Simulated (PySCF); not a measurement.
**Predicted spectroscopic data**

- spin–spin couplings from B3LYP/pcJ-1 (spin–dipole term left out of most H,H and C,H couplings)
- GFN2-xTB geometry
- GIAO PBE0/pcSseg-1 shieldings
- code: PySCF
- averaged over atoms made equivalent by symmetry, fast rotation or ring inversion, non-relativistic, no solvent model, a single conformation

Shifts are taken against calculated references (same method and geometry level): 1H (σref 31.72) and 13C (σref 186.93) vs TMS. Multiplet labels drop J under 1 Hz and among equivalent protons, and merge close values. Unscaled 3J(H,H) run several per cent high. Shifts are as computed. Against solution values, carbons near 30 ppm lie about +3 ppm off and those near 130 ppm about +5 ppm. Of 1211 compounds with measured shifts, 218 miss one by over three times the rms of a fit or turn the order of signals round; such compounds aren't used in these exercises.

Compound 1 (C4H5NO). 1H NMR (500 MHz, computed): δ 2.92 (d, J = 6.1 Hz, 1H), 2.55 (d, J = 6.1 Hz, 1H), 1.61 (s, 3H). 13C{1H} NMR (computed): δ 124.3, 53.1, 39.6, 23.2. Structure: SMILES C[C@@]1(C#N)CO1.

Compound 2 (C4H5NO). 1H NMR (500 MHz, computed): δ 7.66 (d, J = 1.1 Hz, 1H), 7.55 (quint, J = 1.5 Hz, 1H), 2.45 (d, J = 1.6 Hz, 3H). 13C{1H} NMR (computed): δ 154.8 (CH), 145.0 (C), 140.4 (CH), 14.1 (CH3). Structure: `Cc1cocn1`.

Wall-clock times with 11 atoms in the input: PBE0/pcSseg-1 NMR shielding (2 runs), 8.1 to 15 s each; B3LYP/pcJ-1 indirect spin-spin coupling (2 runs), 16 to 23 s each. They ran on one thread of Intel Xeon 6975P-C (where recorded). The times give a sense of scale, and aren't a controlled comparison. Some hosts were shared with other jobs.
